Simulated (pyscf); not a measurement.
# Four-centre exchange: HB=NH (SMILES B=N) + HCl (SMILES Cl) -> HB=NH (SMILES B=N) + HCl (SMILES Cl)

Gas phase, singlet surface, charge 0. Bonds broken: B1–H6, H3–Cl5. Bonds formed: B1–H3, Cl5–H6. Structures and frequencies: ωB97X-D3(BJ)/def2-SVP in PySCF. Correlated levels are frozen-core, on RHF or UHF. ΔMP2 is the change of the MP2 total energy from the triple- to the quadruple-zeta basis.

Transition state (Å):

```xyz
6

B     -2.2330    -0.3544    -0.4237
N     -3.3074    -0.3719     0.1915
H     -0.9288    -0.7790    -0.9082
H     -4.1766    -0.3849     0.6895
Cl     0.3859    -0.3237    -1.9398
H     -1.1686     0.1013    -1.3046
```

One imaginary mode, 2554i cm⁻¹; descent along it reached the two sides named.

| bond | change | reactant side (Å) | saddle | product side |
|---|---|---|---|---|
| B1–H6 | breaks | 1.183 | 1.455 | 2.445 |
| H3–Cl5 | breaks | 1.292 | 1.732 | 4.0 |
| B1–H3 | forms | 2.447 | 1.455 | 1.183 |
| Cl5–H6 | forms | 4.0 | 1.732 | 1.292 |

Electronic energies relative to the separated reactants (kcal/mol):

```
level                             barrier  reaction energy  reverse barrier
--------------------------------  -------  ---------------  ---------------
ωB97X-D3(BJ)/def2-TZVP               71.0              0.0             71.0
PBE/def2-TZVP                        56.1              0.0             56.1
r²SCAN/def2-TZVP                     61.4              0.0             61.4
B3LYP-D3(BJ)/def2-TZVP               65.4              0.0             65.4
PBE0-D3(BJ)/def2-TZVP                63.0              0.0             63.0
M06-2X/def2-TZVP                     70.9              0.0             70.9
ωB97M-D3(BJ)/def2-TZVP               70.1              0.0             70.1
HF/def2-TZVP                         92.6              0.0             92.6
MP2/def2-QZVPP                       69.1              0.0             69.1
CCSD/def2-TZVPP                      76.7              0.0             76.7
CCSD(T)/def2-TZVPP                   72.3              0.0             72.3
CCSD(T)/def2-TZVPP + ΔMP2(QZVPP)     71.1              0.0             71.1
```

With CCSD(T)/def2-TZVPP + ΔMP2(QZVPP) energies and thermal terms (ideal gas, 1 atm, RRHO with modes under 100 cm⁻¹ raised to 100, one conformer, R ln 2 for chiral ones without a mode under 150 cm⁻¹), in kcal/mol:

```tsv
T (K)	ΔH‡	ΔG‡	ΔH	ΔG
298	68.5	77.0	0.0	0.0
600	68.5	85.6	0.0	0.0
900	68.7	94.1	0.0	0.0
1200	69.0	102.5	0.0	0.0
```

The same reactants have a lower exit, to H₂N–BH–Cl (barrier +13.3 kcal/mol at ωB97M-D3(BJ), against +70.1 kcal/mol here). Another saddle between the same species, by other bonds, lies lower (35.2 kcal/mol against 70.1 kcal/mol at ωB97M-D3(BJ)). The CCSD(T) − MP2 part came from the unnamed code, without density fitting, on the same reference.
